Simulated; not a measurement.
Job for the program: R-PBE0/def2-TZVPPD on CHN (SMILES C#N) with ghost functions, monomers drawn apart or pushed together. Files ending in .json are basis or fitting sets from the Basis Set Exchange.

Input:
```yaml
crystal:
  periodic: [false, false, false]
  atoms:
    - {symbol: C, position_ang: [0.08092098, 0.38586598, 3.47427091]}
    - {symbol: N, position_ang: [0.04959712, 0.27699257, 2.33458843]}
    - {symbol: H, position_ang: [0.11011590, 0.48734422, 4.53584654]}
basis:
  gaussian:
    orbitals: def2-TZVPPD.json
    ghost_atoms:
      - {symbol: O, position_ang: [-0.23082593, 1.15738675, -0.46667028]}
      - {symbol: C, position_ang: [-0.02348325, 0.02262111, -0.34863643]}
      - {symbol: O, position_ang: [0.18303087, -1.11515204, -0.26256003]}
hamiltonian:
  xc: {name: PBE0}
scf: {lower_state_search: off}
```

The head of its log:

```
WARN dft: RAYON_NUM_THREADS=1 ignored (pool sized by the plan → 1); use --threads N
Functional definition: PBE0
these checks for a lower state are left out or cut short: stability, starts, cluster_reference, orbital_swaps, neighbouring_geometries, increment
integrals: 0.09 GiB planned
932 factors; their error is unknown
mean field: 0.86 GiB planned
mean field evaluation 1: about -2536.8115 eV, gradient 4.0e1 eV
mean field evaluation 2: about -2531.2601 eV, gradient 6.3e1 eV
```

What total energy does the run end on?

-93.3461 hartree.
